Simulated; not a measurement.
**How the surface energy of the (10-10) face of hcp Tl moves with the method**

No measured value is used here.

```
level (code)     value (J/m²)
---------------  ------------
LDA             0.43
PBE              ___
PBEsol          0.35
```

**Question.** Some entries are withheld; supply them.

**Answer.** 
- PBE, value (J/m²): 0.24

Density-functional levels without +SOC have no spin–orbit coupling. Computed faces are unreconstructed. Each level is taken at its own relaxed cell. The program's density-functional and Hartree–Fock values are scalar-relativistic unless marked +SOC, with PAW data made under PBE.
